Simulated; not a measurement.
**C2H3NO: ladder of methods at one geometry, by script**

Wanted for C2H3NO: a ladder of methods at one geometry. SMILES: CN=C=O.

Computed with an electronic-structure code, driven from Python. The levels of theory stand in the script.

## Step 1: The system

Bond lengths: C1–N2 1.462 Å, N2–C3 1.173 Å, C3–O4 1.175 Å, C1–H5 1.097 Å, C1–H6 1.095 Å, C1–H7 1.097 Å. Angles: C1–N2–C3 113.6°, N2–C1–H5 111.6°, N2–C1–H6 109.0°, N2–C1–H7 111.6°, H5–C1–H6 107.6°, H5–C1–H7 109.2°, H6–C1–H7 107.6°, N2–C3–O4 179.4°.

The script holds or builds the structure itself.

## Step 2: The script

The input, run_methods.py:

```python
"""One geometry of C2H3NO, method by method."""

import logging
import sys
import warnings

import dft as az

logging.basicConfig(stream=sys.stdout, format="[%(levelname)s] %(message)s")
log = logging.getLogger("dft_job")
log.setLevel(logging.INFO)

warnings.simplefilter("ignore", az.DeckWarning)

geometry_ang = [
    ("C", (-0.8003, 0.0221, 0.0148)),
    ("N", (0.4279, 0.814, 0.0684)),
    ("C", (1.4052, 0.1695, -0.0068)),
    ("O", (2.3772, -0.4866, -0.0829)),
    ("H", (-0.8884, -0.5241, -0.932)),
    ("H", (-1.6617, 0.6937, 0.0906)),
    ("H", (-0.86, -0.6885, 0.8479)),
]
mol = az.Crystal.molecule()
for symbol, xyz in geometry_ang:
    mol = mol.atom(symbol, xyz)

calc = mol.calculation().basis(gaussian="cc-pVDZ")

methods = ["mp2", "ccsd", "ccsd_t"]
reports = [calc.correlation(m).run(threads=1).report for m in methods]
log.info(f"Hartree-Fock reference {reports[0]['reference_energy_ev'] / 27.211386246:.6f} Ha")
best = reports[-1]["free_energy_ev"] - reports[-1]["reference_energy_ev"]
for method, each in zip(methods, reports):
    gained = each["free_energy_ev"] - each["reference_energy_ev"]
    log.info(f"{method:8s} total {each['free_energy_ev'] / 27.211386246:.6f} Ha  correlation {gained:9.4f} eV  ({100 * gained / best:.1f} % of the last)")
```

## Step 3: What the engine is handed

The package turns the script's settings into the engine's input (first run):

```yaml
crystal:
  periodic: [false, false, false]
  atoms:
    - { symbol: C, position_ang: [-0.8003, 0.0221, 0.0148] }
    - { symbol: "N", position_ang: [0.4279, 0.814, 0.0684] }
    - { symbol: C, position_ang: [1.4052, 0.1695, -0.0068] }
    - { symbol: O, position_ang: [2.3772, -0.4866, -0.0829] }
    - { symbol: H, position_ang: [-0.8884, -0.5241, -0.932] }
    - { symbol: H, position_ang: [-1.6617, 0.6937, 0.0906] }
    - { symbol: H, position_ang: [-0.86, -0.6885, 0.8479] }
basis:
  gaussian:
    orbitals: cc-pVDZ
correlation:
  method: mp2
```

## Step 4: The run

Started as:

```console
$ python run_methods.py
```

The program printed:

```text
[INFO] Hartree-Fock reference -206.798576 Ha
[INFO] mp2      total -207.401055 Ha  correlation  -16.3943 eV  (93.6 % of the last)
[INFO] ccsd     total -207.419484 Ha  correlation  -16.8958 eV  (96.4 % of the last)
[INFO] ccsd_t   total -207.442556 Ha  correlation  -17.5236 eV  (100.0 % of the last)
```

Run time: 7.9 s. Hardware: 1 thread of Arm Neoverse V1, shared host; peak memory 0.25 GiB.

## Step 5: What changed from run to run

The engine's inputs for the other runs:

Run 2, against run 1:

```diff
@@ -15 +15 @@
-  method: mp2
+  method: ccsd
```

Run 3, against run 1:

```diff
@@ -15 +15 @@
-  method: mp2
+  method: ccsd_t
```

## Step 6: What each run gave

One row for each of the 3 runs:

```
run  method  energy (eV)  iterations in all  CPU time (s)
  1     mp2   -5643.6702                 12          0.82
  2    ccsd   -5644.1717                 19             3
  3  ccsd_t   -5644.7995                 19           3.6
```

Correlation energies (total less mean field):

```
method  correlation (eV)  share of the last  miss against the last (eV)  CPU time (s)
   mp2           -16.394             93.6 %                      +1.129          0.82
  ccsd           -16.896             96.4 %                      +0.628             3
ccsd_t           -17.524            100.0 %                      +0.000           3.6
```

## Step 7: What came out

| quantity | value |
| --- | --- |
| runs compared | 3 |
| correlation energy, last run | -17.524 eV |

What this shows: mp2 catches 94 % of the correlation energy of ccsd_t. In CPU time, run 3 (ccsd_t) cost about 4.4 times as much as run 1 (mp2). What to keep in mind:
- The geometry is a force-field or estimated start, not a minimum of this method, and the basis set is short of its limit. A lower total doesn't mark the better method: functionals have no common bound, and MP2 and coupled cluster aren't variational.
- Inner cores stay frozen, so this is valence correlation.
